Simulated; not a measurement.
# SrAg: from a trial structure to a relaxed crystal

These are results of an electronic-structure code, DFT PBE, scalar-relativistic, plane waves, PAW, not measurements. Cutoff 420 eV, Γ-centred k mesh, Gaussian smearing, no spin polarisation in the final step.

SrAg was placed on the rock salt structure type (Fm-3m, No. 225), with Sr in place of Na, Ag in place of Cl, at a guessed volume.

```xyz
2
Lattice="0.0000 3.1720 3.1720 3.1720 0.0000 3.1720 3.1720 3.1720 0.0000" Properties=species:S:1:pos:R:3 pbc="T T T"
Sr    0.0000    0.0000    0.0000
Ag    3.1720    3.1720    3.1720
```

Cell and atoms relax at zero pressure; the relaxation can't lower the symmetry of the start.

The zero of energy is the elements' standard structures at the same level; no fitted shifts are applied.

(1) Which crystal results?

(2) What are its volume, energy, density and gap?

## Answers

(1) It keeps Fm-3m (No. 225). The result has the rock salt structure. Conventional cell: a = 6.560 Å. Sr has 6 Ag at 3.28 Å; around Ag lie 6 Sr at 3.28 Å.

```cif
data_structure
_symmetry_space_group_name_H-M 'Fm-3m'
_symmetry_Int_Tables_number 225
_cell_length_a 6.5600
_cell_length_b 6.5600
_cell_length_c 6.5600
_cell_angle_alpha 90.000
_cell_angle_beta 90.000
_cell_angle_gamma 90.000
_cell_volume 282.30
loop_
_atom_site_label
_atom_site_type_symbol
_atom_site_symmetry_multiplicity
_atom_site_Wyckoff_symbol
_atom_site_fract_x
_atom_site_fract_y
_atom_site_fract_z
_atom_site_occupancy
Sr1 Sr 4 a 0.00000 0.00000 0.00000 1
Ag1 Ag 4 b 0.50000 0.00000 0.00000 1
```

(2) The volume per atom is 35.29 Å³, the density is 4.60 g/cm³ and the energy over the elements is -0.17 eV/atom. The gap on the 14×14×14 mesh is 0 eV (a metal).

The final run used a 14×14×14 mesh on its 2-atom cell and 0.10 eV smearing. For metals, differences of a few meV/atom aren't resolved. A structure relaxed within its symmetry needn't be a true minimum.

Cost: 3 runs of about 0.41 core-minutes in all, on AMD EPYC 9R45 (Zen 5) (shared hosts).